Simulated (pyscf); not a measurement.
**Substitution at C: `[Cl-]` + `[CH3][Br]` -> `[CH3][Cl]` + `[Br-]`**

Gas phase, singlet surface, charge -1. Bonds broken: C2–Br3. Bonds formed: Cl1–C2. PySCF, gas phase, ωB97X-D3(BJ)/def2-SVPD geometries. MP2 and CC: frozen core, UHF for open shells. ΔMP2 is the change of the MP2 total energy from the triple- to the quadruple-zeta basis.

Transition state (Å):

```xyz
6

Cl     0.4229     1.3852     1.2325
C     -0.9787    -0.0409    -0.0161
Br    -2.4279    -1.5157    -1.3073
H     -1.8249     0.5698     0.2674
H     -0.6723    -0.8654     0.6130
H     -0.4092     0.2030    -0.9025
```

One imaginary mode, 440i cm⁻¹; descent along it reached the two sides named, in the forms told below.

```csv
bond,change,reactant side (Å),saddle,product side
C2–Br3,breaks,1.969,2.438,3.3
Cl1–C2,forms,3.1,2.357,1.814
```

Electronic energies relative to the separated reactants (eV):

```csv
level,barrier,reaction energy,reverse barrier
ωB97X-D3(BJ)/def2-TZVPD,-0.01,-0.34,0.32
PBE/def2-TZVPD,-0.34,-0.34,0.00
r²SCAN/def2-TZVPD,-0.35,-0.37,0.02
B3LYP-D3(BJ)/def2-TZVPD,-0.28,-0.34,0.06
PBE0-D3(BJ)/def2-TZVPD,-0.20,-0.37,0.17
M06-2X/def2-TZVPD,-0.13,-0.41,0.28
ωB97M-D3(BJ)/def2-TZVPD,-0.05,-0.36,0.31
HF/def2-TZVPD,0.10,-0.46,0.56
MP2/def2-QZVPPD,0.00,-0.31,0.31
CCSD/def2-TZVPPD,0.03,-0.32,0.35
CCSD(T)/def2-TZVPPD,-0.07,-0.31,0.24
CCSD(T)/def2-TZVPPD + ΔMP2(QZVPPD),-0.08,-0.33,0.25
```

With CCSD(T)/def2-TZVPPD + ΔMP2(QZVPPD) energies and thermal terms (ideal gas, 1 atm, RRHO with modes under 100 cm⁻¹ raised to 100, one conformer, R ln 2 for rigid chiral ones), in eV:

| T (K) | ΔH‡ | ΔG‡ | ΔH | ΔG |
|---|---|---|---|---|
| 298 | -0.10 | 0.21 | -0.31 | -0.31 |
| 600 | -0.10 | 0.53 | -0.32 | -0.30 |
| 900 | -0.11 | 0.85 | -0.32 | -0.29 |
| 1200 | -0.12 | 1.17 | -0.32 | -0.29 |

On the reactant side the descent ends in a bound adduct, 0.46 eV under the separated species and 0.45 eV under the saddle at ωB97X-D3(BJ)/def2-TZVPD. On the product side the descent ends in a bound adduct, 0.41 eV under the separated species and 0.73 eV under the saddle at ωB97X-D3(BJ)/def2-TZVPD. At ωB97X-D3(BJ), PBE, r²SCAN, B3LYP-D3(BJ), PBE0-D3(BJ), M06-2X, ωB97M-D3(BJ), CCSD(T), CCSD(T) the saddle lies under the separated reactants, which points to a path from their complex (located at ωB97X-D3(BJ) alone). This is the saddle that the search found; another between the same sides may lie lower. The angle at the attacked C is 180°. The CCSD(T) − MP2 part came from the unnamed code, without density fitting, on the same reference. The frozen core leaves the outer d or s,p core shells of the metals and heavy elements correlated in the MP2 and CC values, and def2-TZVPP describes them poorly, which can shift differences by a few kcal/mol. Elements up to Kr have no core potential and no relativistic terms here.
